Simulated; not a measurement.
The input, for the program:

```yaml
crystal:
  periodic: [false, false, false]
  atoms:
    - {symbol: N, position_ang: [0.000000, 0.000000, 0.381076]}
    - {symbol: Mg, position_ang: [0.000000, 0.000000, -2.089596]}
    - {symbol: H, position_ang: [0.000000, 0.000000, 1.708519]}
basis:
  gaussian: {orbitals: 6-31G}
magnetization: {spin_polarized: false, initial_magnetization: 2}
correlation: {active_space: {ras: {orbitals: [3, 2, 13], electrons: 8, max_holes: 3, max_particles: 3}, fixed_orbitals: true}}
```

```sh
$ dft run in.yaml --threads 1 --pin off --events-out ev --progress --plain --max-ram 2393MiB
```

(1) Roughly how long does this take on 1 thread of INTEL XEON PLATINUM 8581C, shared host, and how much host memory?

```
296 factors; integrals over basis functions are off by at most 2.7e-4 eV
mean field evaluation 1: about -6921.9234 eV, gradient 2.2e1 eV
mean field evaluation 2: about -6921.9417 eV, gradient 2.2e1 eV
mean field evaluation 4: about -6922.9862 eV, gradient 1.6e1 eV
mean field evaluation 8: about -6923.9726 eV, gradient 1.2e0 eV
mean field evaluation 16: about -6923.9840 eV, gradient 1.2e-5 eV
mean field evaluation 32: about -6923.9829 eV, gradient 3.9e-1 eV
mean field evaluation 64: about -6923.9840 eV, gradient 1.2e-6 eV
mean field evaluation 96: about -6919.6342 eV, gradient 2.3e0 eV
mean field evaluation 128: about -6923.9835 eV, gradient 2.6e-1 eV
mean field -6924.93359714 eV, -254.4866158061 hartree, gradient 3.5e-6 eV, S^2 2.000000; 8 other end points of the search recorded, 0 dependent functions left out
reference -6924.93359714 eV, -254.4866158061 hartree; 11, 9 occupied and 13, 15 virtual orbitals, 296 factors
state -6928.06271072 eV, -254.6016086094 hartree
Total energy: -6928.06271072 eV, -254.6016086094 hartree
```

Natural occupations: 1.9829 1.9325 1.8885 0.9958 0.9958 0.0694 0.0391 0.0391 0.0297 0.0062 0.0060 0.0060 0.0042 0.0026 0.0013 0.0005 0.0002 0.0002.

Results:

(1) 1.7 s wall and 0.18 GiB.

Hardware used: one thread of Intel Xeon Platinum 8581C. The machine was shared, and the program was a development build.
